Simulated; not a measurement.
## Molecular dynamics of H6OSi

Input:

```yaml
crystal:
  periodic: [false, false, false]
  atoms:
    - { symbol: Si, position_ang: [-0.5994, -0.3796, -0.3601] }
    - { symbol: H, position_ang: [0.9249, -1.0045, 0.5403] }
    - { symbol: H, position_ang: [-0.1163, -1.0506, -1.5586] }
    - { symbol: H, position_ang: [-1.4229, -1.0898, 0.6078] }
    - { symbol: H, position_ang: [-1.4642, 0.7018, -0.863] }
    - { symbol: H, position_ang: [1.2903, -0.1198, 0.7442] }
    - { symbol: O, position_ang: [0.7102, 0.9889, 0.4521] }
    - { symbol: H, position_ang: [0.6774, 1.9536, 0.4373] }
magnetization:
  spin_polarized: true
basis:
  gaussian: { orbitals: def2-SVP }
hamiltonian:
  xc: lda
md:
  timestep: 0.5
  n_steps: 150
  ensemble: nve
  temperature: 300.0
  initial_velocities: maxwell_boltzmann
  seed: 77085
```

Launched with:

```bash
$ dft run input.yaml --threads 1 --pin off --max-ram 2048MiB --backend cpu --events-out ev --progress --plain --runs-dir out
```

It starts from a rough guess of a transition structure, not a stationary point.

Output, in part (one step line in 3, the closing report, with atoms numbered from 0):

```
md step     0: t =     0.00 fs  T =   300.0 K  F+E_penalty+E_count = -9967.90146652 eV  E_kin = 0.232668 eV  conserved = -9967.66879853 eV  (25 SCF iters)
md step     3: t =     1.50 fs  T =   410.5 K  F+E_penalty+E_count = -9967.98750812 eV  E_kin = 0.318336 eV  conserved = -9967.66917224 eV  (29 SCF iters)
md step     6: t =     3.00 fs  T =   496.8 K  F+E_penalty+E_count = -9968.05522874 eV  E_kin = 0.385319 eV  conserved = -9967.66990979 eV  (29 SCF iters)
md step     9: t =     4.50 fs  T =   458.8 K  F+E_penalty+E_count = -9968.02494633 eV  E_kin = 0.355797 eV  conserved = -9967.66914930 eV  (29 SCF iters)
md step    12: t =     6.00 fs  T =   404.6 K  F+E_penalty+E_count = -9967.98218372 eV  E_kin = 0.313820 eV  conserved = -9967.66836356 eV  (29 SCF iters)
md step    15: t =     7.50 fs  T =   462.3 K  F+E_penalty+E_count = -9968.02717430 eV  E_kin = 0.358536 eV  conserved = -9967.66863794 eV  (29 SCF iters)
md step    18: t =     9.00 fs  T =   599.4 K  F+E_penalty+E_count = -9968.13383822 eV  E_kin = 0.464832 eV  conserved = -9967.66900580 eV  (28 SCF iters)
md step    21: t =    10.50 fs  T =   764.4 K  F+E_penalty+E_count = -9968.26180392 eV  E_kin = 0.592868 eV  conserved = -9967.66893636 eV  (28 SCF iters)
md step    24: t =    12.00 fs  T =   943.2 K  F+E_penalty+E_count = -9968.40132593 eV  E_kin = 0.731503 eV  conserved = -9967.66982319 eV  (27 SCF iters)
md step    27: t =    13.50 fs  T =  1040.8 K  F+E_penalty+E_count = -9968.47637765 eV  E_kin = 0.807171 eV  conserved = -9967.66920654 eV  (27 SCF iters)
md step    30: t =    15.00 fs  T =  1198.5 K  F+E_penalty+E_count = -9968.59717392 eV  E_kin = 0.929485 eV  conserved = -9967.66768858 eV  (27 SCF iters)
md step    33: t =    16.50 fs  T =  1597.7 K  F+E_penalty+E_count = -9968.90949676 eV  E_kin = 1.239130 eV  conserved = -9967.67036684 eV  (27 SCF iters)
md step    36: t =    18.00 fs  T =  1888.6 K  F+E_penalty+E_count = -9969.13530767 eV  E_kin = 1.464715 eV  conserved = -9967.67059265 eV  (26 SCF iters)
md step    39: t =    19.50 fs  T =  1998.9 K  F+E_penalty+E_count = -9969.21960982 eV  E_kin = 1.550289 eV  conserved = -9967.66932105 eV  (27 SCF iters)
md step    42: t =    21.00 fs  T =  2081.5 K  F+E_penalty+E_count = -9969.28523466 eV  E_kin = 1.614348 eV  conserved = -9967.67088680 eV  (27 SCF iters)
md step    45: t =    22.50 fs  T =  1971.7 K  F+E_penalty+E_count = -9969.19904466 eV  E_kin = 1.529178 eV  conserved = -9967.66986681 eV  (26 SCF iters)
md step    48: t =    24.00 fs  T =  1867.3 K  F+E_penalty+E_count = -9969.11677064 eV  E_kin = 1.448169 eV  conserved = -9967.66860126 eV  (26 SCF iters)
md step    51: t =    25.50 fs  T =  1906.1 K  F+E_penalty+E_count = -9969.14926595 eV  E_kin = 1.478267 eV  conserved = -9967.67099883 eV  (25 SCF iters)
md step    54: t =    27.00 fs  T =  1787.9 K  F+E_penalty+E_count = -9969.05578483 eV  E_kin = 1.386592 eV  conserved = -9967.66919282 eV  (25 SCF iters)
md step    57: t =    28.50 fs  T =  1720.0 K  F+E_penalty+E_count = -9969.00286607 eV  E_kin = 1.333983 eV  conserved = -9967.66888330 eV  (25 SCF iters)
md step    60: t =    30.00 fs  T =  1744.9 K  F+E_penalty+E_count = -9969.02359183 eV  E_kin = 1.353299 eV  conserved = -9967.67029245 eV  (24 SCF iters)
md step    63: t =    31.50 fs  T =  1742.6 K  F+E_penalty+E_count = -9969.01941740 eV  E_kin = 1.351503 eV  conserved = -9967.66791448 eV  (25 SCF iters)
md step    66: t =    33.00 fs  T =  1935.6 K  F+E_penalty+E_count = -9969.17165265 eV  E_kin = 1.501137 eV  conserved = -9967.67051567 eV  (24 SCF iters)
md step    69: t =    34.50 fs  T =  2037.9 K  F+E_penalty+E_count = -9969.25055831 eV  E_kin = 1.580550 eV  conserved = -9967.67000866 eV  (25 SCF iters)
md step    72: t =    36.00 fs  T =  2046.8 K  F+E_penalty+E_count = -9969.25640798 eV  E_kin = 1.587451 eV  conserved = -9967.66895703 eV  (25 SCF iters)
md step    75: t =    37.50 fs  T =  2098.7 K  F+E_penalty+E_count = -9969.29799382 eV  E_kin = 1.627681 eV  conserved = -9967.67031308 eV  (25 SCF iters)
md step    78: t =    39.00 fs  T =  2032.0 K  F+E_penalty+E_count = -9969.24535018 eV  E_kin = 1.575918 eV  conserved = -9967.66943192 eV  (26 SCF iters)
md step    81: t =    40.50 fs  T =  1962.8 K  F+E_penalty+E_count = -9969.19201964 eV  E_kin = 1.522246 eV  conserved = -9967.66977408 eV  (26 SCF iters)
md step    84: t =    42.00 fs  T =  1873.0 K  F+E_penalty+E_count = -9969.12281730 eV  E_kin = 1.452613 eV  conserved = -9967.67020386 eV  (26 SCF iters)
md step    87: t =    43.50 fs  T =  1678.7 K  F+E_penalty+E_count = -9968.97103139 eV  E_kin = 1.301925 eV  conserved = -9967.66910607 eV  (26 SCF iters)
md step    90: t =    45.00 fs  T =  1525.2 K  F+E_penalty+E_count = -9968.85218493 eV  E_kin = 1.182863 eV  conserved = -9967.66932201 eV  (26 SCF iters)
md step    93: t =    46.50 fs  T =  1391.4 K  F+E_penalty+E_count = -9968.74829059 eV  E_kin = 1.079148 eV  conserved = -9967.66914272 eV  (27 SCF iters)
md step    96: t =    48.00 fs  T =  1349.5 K  F+E_penalty+E_count = -9968.71512854 eV  E_kin = 1.046626 eV  conserved = -9967.66850266 eV  (28 SCF iters)
md step    99: t =    49.50 fs  T =  1430.8 K  F+E_penalty+E_count = -9968.77981073 eV  E_kin = 1.109662 eV  conserved = -9967.67014857 eV  (27 SCF iters)
md step   102: t =    51.00 fs  T =  1452.0 K  F+E_penalty+E_count = -9968.79450024 eV  E_kin = 1.126104 eV  conserved = -9967.66839619 eV  (27 SCF iters)
md step   105: t =    52.50 fs  T =  1607.0 K  F+E_penalty+E_count = -9968.91538764 eV  E_kin = 1.246353 eV  conserved = -9967.66903444 eV  (28 SCF iters)
md step   108: t =    54.00 fs  T =  1820.5 K  F+E_penalty+E_count = -9969.08191502 eV  E_kin = 1.411904 eV  conserved = -9967.67001082 eV  (26 SCF iters)
md step   111: t =    55.50 fs  T =  1995.2 K  F+E_penalty+E_count = -9969.21592608 eV  E_kin = 1.547394 eV  conserved = -9967.66853160 eV  (27 SCF iters)
md step   114: t =    57.00 fs  T =  2244.5 K  F+E_penalty+E_count = -9969.41229057 eV  E_kin = 1.740746 eV  conserved = -9967.67154416 eV  (27 SCF iters)
md step   117: t =    58.50 fs  T =  2234.0 K  F+E_penalty+E_count = -9969.40281906 eV  E_kin = 1.732592 eV  conserved = -9967.67022726 eV  (26 SCF iters)
md step   120: t =    60.00 fs  T =  2084.0 K  F+E_penalty+E_count = -9969.28561378 eV  E_kin = 1.616268 eV  conserved = -9967.66934622 eV  (26 SCF iters)
md step   123: t =    61.50 fs  T =  1937.0 K  F+E_penalty+E_count = -9969.17297623 eV  E_kin = 1.502272 eV  conserved = -9967.67070412 eV  (24 SCF iters)
md step   126: t =    63.00 fs  T =  1663.0 K  F+E_penalty+E_count = -9968.95822054 eV  E_kin = 1.289721 eV  conserved = -9967.66849922 eV  (24 SCF iters)
md step   129: t =    64.50 fs  T =  1550.6 K  F+E_penalty+E_count = -9968.87187923 eV  E_kin = 1.202555 eV  conserved = -9967.66932387 eV  (24 SCF iters)
md step   132: t =    66.00 fs  T =  1538.7 K  F+E_penalty+E_count = -9968.86313319 eV  E_kin = 1.193338 eV  conserved = -9967.66979499 eV  (25 SCF iters)
md step   135: t =    67.50 fs  T =  1550.0 K  F+E_penalty+E_count = -9968.87024392 eV  E_kin = 1.202144 eV  conserved = -9967.66810007 eV  (25 SCF iters)
md step   138: t =    69.00 fs  T =  1797.3 K  F+E_penalty+E_count = -9969.06384078 eV  E_kin = 1.393923 eV  conserved = -9967.66991828 eV  (25 SCF iters)
md step   141: t =    70.50 fs  T =  2007.5 K  F+E_penalty+E_count = -9969.22788928 eV  E_kin = 1.556962 eV  conserved = -9967.67092709 eV  (24 SCF iters)
md step   144: t =    72.00 fs  T =  2070.4 K  F+E_penalty+E_count = -9969.27444979 eV  E_kin = 1.605725 eV  conserved = -9967.66872483 eV  (24 SCF iters)
md step   147: t =    73.50 fs  T =  2176.6 K  F+E_penalty+E_count = -9969.35937745 eV  E_kin = 1.688093 eV  conserved = -9967.67128492 eV  (25 SCF iters)
md step   150: t =    75.00 fs  T =  2057.6 K  F+E_penalty+E_count = -9969.26504007 eV  E_kin = 1.595796 eV  conserved = -9967.66924426 eV  (26 SCF iters)
Total energy: -9969.26507742 eV, -366.3637341845 hartree
Atom 0 at    -0.504455    -0.161660    -0.345264 Å, force     0.298575     1.974540     1.404280 eV/Å
Atom 1 at     2.438845    -5.187204     1.391613 Å, force     1.263615    -0.631666     0.467653 eV/Å
Atom 2 at     0.213933    -0.643618    -1.533825 Å, force     0.287897    -0.264870    -0.587716 eV/Å
Atom 3 at    -0.399846    -1.086021     0.773200 Å, force    -0.243066    -0.872633     0.444771 eV/Å
Atom 4 at    -1.923158     0.236527    -0.716837 Å, force     0.115528    -0.275419    -0.008147 eV/Å
Atom 5 at     3.148473    -5.542260     1.653907 Å, force    -1.263761     0.631969    -0.467605 eV/Å
Atom 6 at     0.295841     1.230086     0.354184 Å, force    -0.847872    -1.032979    -2.314659 eV/Å
Atom 7 at     0.342302     1.712893    -0.519287 Å, force     0.389085     0.471057     1.061423 eV/Å
Dipole moment:    -0.071790    -0.034107    -0.349352 e Å
```

All steps were run. The conserved energy stayed within 0.36 meV per atom of its start (net change -0.056 meV per atom), so the integration is sound. The system heated up, since it started high on the potential surface and ran downhill. A run of 0.075 ps of so small a system gives no equilibrium averages. The orbitals stay closed-shell, which can raise the energy where a bond breaks towards radicals; this wasn't checked here.

The step under study would form Si1–O7, H2–H6 and break Si1–H2, H6–O7. These pairs go: Si1–O7 2.06 → 1.75 Å, H2–H6 0.98 → 0.84 Å, Si1–H2 1.88 → 6.08 Å, H6–O7 1.28 → 7.46 Å. In the last frame they stand as after the step (other bonds may differ from the relaxed reactants and products). It ends as H2 + H4OSi. Pairs count as bonded within 1.25 times the sum of covalent radii (0.12 Å more for H–H).

Last frame:

```xyz
8
Properties=species:S:1:pos:R:3
Si -0.504 -0.162 -0.345
H 2.439 -5.187 1.392
H 0.214 -0.644 -1.534
H -0.400 -1.086 0.773
H -1.923 0.236 -0.717
H 3.148 -5.542 1.654
O 0.296 1.230 0.354
H 0.342 1.713 -0.519
```

Time of the run: 2.5 min on 1 thread of Arm Neoverse V1 (shared host), peak memory 0.11 GiB.
